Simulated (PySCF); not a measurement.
Donors bound to Ga(CH3)3. Isolated molecules, 0 K electronic values unless said otherwise. One relaxed conformer stands for each flexible species; it need not be the lowest. Strings in code marks are SMILES.

The four lowest singlet excitations (Tamm–Dancoff). Method: M06-2X/def2-TZVP // PBE0-D3(BJ)/def2-SVP (PySCF 2.14.0). Excitations are Tamm–Dancoff values on a coarser integration grid. The basis has no diffuse functions, so Rydberg states are missing or too high.

```csv
state,energy (eV),wavelength (nm),oscillator strength
S1,7.37,168,0.000
S2,9.19,135,0.002
S3,9.29,133,0.093
S4,10.05,123,0.000
```

Q: Which member gives these states?
A) `c1ccncc1`
B) `CO`
C) `COC`
D) [Ga(CH3)3(O(CH3)2)]

A: B, `CO`
